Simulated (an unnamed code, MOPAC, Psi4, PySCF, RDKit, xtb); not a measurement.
Pair of molecules: H2O (SMILES O) (first 3 atoms) with CH5N (SMILES CN); geometry from B3LYP-D3(BJ)/def2-TZVP, rigid monomers moved along the line of their centres of mass till H2···N5 is 1.73 Å.
(charge 0, multiplicity 1):
| atom | x (Å) | y (Å) | z (Å) |
|---|---|---|---|
| O | 0.0363 | 0.4871 | 0.4608 |
| H | -0.3013 | 0.5275 | 1.3802 |
| H | -0.5208 | -0.1525 | 0.0081 |
| C | 0.3583 | -0.3631 | 3.6330 |
| N | -0.5765 | 0.6241 | 3.0815 |
| H | 1.3420 | -0.2032 | 3.1921 |
| H | 0.0314 | -1.3628 | 3.3457 |
| H | 0.4551 | -0.3326 | 4.7241 |
| H | -0.2966 | 1.5654 | 3.3318 |
| H | -1.5110 | 0.4854 | 3.4472 |

```
level                                                     interaction energy (kJ/mol)  minus MP2/CBS(aug-cc-pVDZ, aug-cc-pVTZ) + ΔCCSD(T)/aug-cc-pVDZ  cost
--------------------------------------------------------  ---------------------------  --------------------------------------------------------------  ----
MMFF94                                                                          -22.5                                                             3.4     -
UFF                                                                             449.1                                                           475.1     -
GFN-FF                                                                          -25.0                                                             0.9     -
PM6                                                                              -9.8                                                            16.1     -
PM7                                                                             -20.5                                                             5.4     -
GFN2-xTB                                                                        -20.6                                                             5.3     -
HF/STO-3G (no counterpoise)                                                     -18.8                                                             7.1     -
HF/6-31G*                                                                       -13.9                                                            12.0     -
HF/6-31G* (no counterpoise)                                                     -20.0                                                             5.9     -
HF/aug-cc-pVTZ                                                                  -11.4                                                            14.5     -
PBE/def2-TZVPPD                                                                 -27.9                                                            -2.0    ×1
PBE-D3(BJ)/def2-TZVPPD                                                          -31.9                                                            -5.9    ×1
PBE-D4/def2-TZVPPD                                                              -31.5                                                            -5.6    ×1
BP86/6-31G* (no counterpoise)                                                   -33.5                                                            -7.5     -
r2SCAN-D3(BJ)/def2-TZVPPD                                                       -30.8                                                            -4.8    ×2
r2SCAN-D4/def2-TZVPPD                                                           -30.5                                                            -4.6    ×2
B3LYP/3-21G (no counterpoise)                                                   -52.7                                                           -26.8     -
B3LYP/6-31G*                                                                    -24.8                                                             1.1     -
B3LYP/6-31G* (no counterpoise)                                                  -33.2                                                            -7.3     -
B3LYP/6-311+G** (no counterpoise)                                               -27.8                                                            -1.9     -
B3LYP/def2-TZVPPD                                                               -22.9                                                             3.0    ×2
B3LYP-D3(BJ)/def2-TZVPPD                                                        -29.1                                                            -3.1    ×2
B3LYP-D4/def2-TZVPPD                                                            -28.4                                                            -2.5    ×2
PBE0/def2-TZVPPD                                                                -27.6                                                            -1.7    ×1
PBE0-D3(BJ)/def2-TZVPPD                                                         -31.1                                                            -5.2    ×1
PBE0-D4/def2-TZVPPD                                                             -30.8                                                            -4.8    ×1
M06-2X/6-31G* (no counterpoise)                                                 -36.9                                                           -10.9     -
wB97X-V/def2-TZVPPD                                                             -27.1                                                            -1.2    ×4
wB97M-V/def2-TZVPPD                                                             -26.4                                                            -0.5    ×4
MP2/6-31G*                                                                      -19.9                                                             6.0     -
MP2/6-31G* (no counterpoise)                                                    -32.7                                                            -6.8     -
MP2/aug-cc-pVDZ                                                                 -22.9                                                             3.1     -
MP2/aug-cc-pVTZ                                                                 -26.3                                                            -0.4    ×1
MP2/CBS(aug-cc-pVDZ, aug-cc-pVTZ)                                               -27.7                                                            -1.8     -
SCS-MP2/aug-cc-pVDZ                                                             -18.3                                                             7.7     -
SCS-MP2/aug-cc-pVTZ                                                             -21.5                                                             4.4     -
CCSD/aug-cc-pVDZ                                                                -19.2                                                             6.8     -
CCSD(T)/aug-cc-pVDZ                                                             -21.1                                                             4.9    ×5
MP2/CBS(aug-cc-pVDZ, aug-cc-pVTZ) + ΔCCSD(T)/aug-cc-pVDZ                        -25.9                                                             0.0    ×6
SAPT0/jun-cc-pV(D+d)Z                                                           -27.7                                                            -1.8     -
```

 The comparison column counts from a level with limits of its own.

The rows run from -52.7 (B3LYP/3-21G (no counterpoise)) to 449.1 kJ/mol (UFF). From aug-cc-pVDZ to aug-cc-pVTZ MP2 changes by -3.5. The dispersion term adds -4.0 in PBE-D3(BJ), -3.6 in PBE-D4, -6.2 in B3LYP-D3(BJ). The 5 functionals in def2-TZVPPD without D3 or D4 span 5.0, from PBE to B3LYP.

Counterpoise-corrected where a basis set is named; no monomer relaxation. Rows marked so take none. RDKit's UFF carries no charges.

Cores are frozen in the correlated methods. CBS(a, b) extrapolates the correlation energy as X⁻³ and adds the Hartree–Fock energy of set b. Rows in 3-21G, 6-311+G**, 6-31G*, STO-3G carry no dispersion term and start afresh at each structure (6-31G* with six Cartesian d functions). MP2/6-31G* freezes PySCF's default core. The state that PM6, PM7 reach isn't checked; PM7 holds dispersion and hydrogen-bond terms.

The values were computed with the unnamed code with Gaussian orbitals; MOPAC for PM6, PM7 (differences of heats of formation); Psi4 for SAPT; PySCF for 3-21G rows, 6-311+G** rows, 6-31G* rows, STO-3G rows, the dispersion terms; RDKit for the force fields; xtb for the GFN methods. Each number belongs to the level named beside it.

Costs are rough ratios of core time to PBE/def2-TZVPPD (about 5 s over the structures, on one shared machine); a dash marks a level with no comparable run of its own.
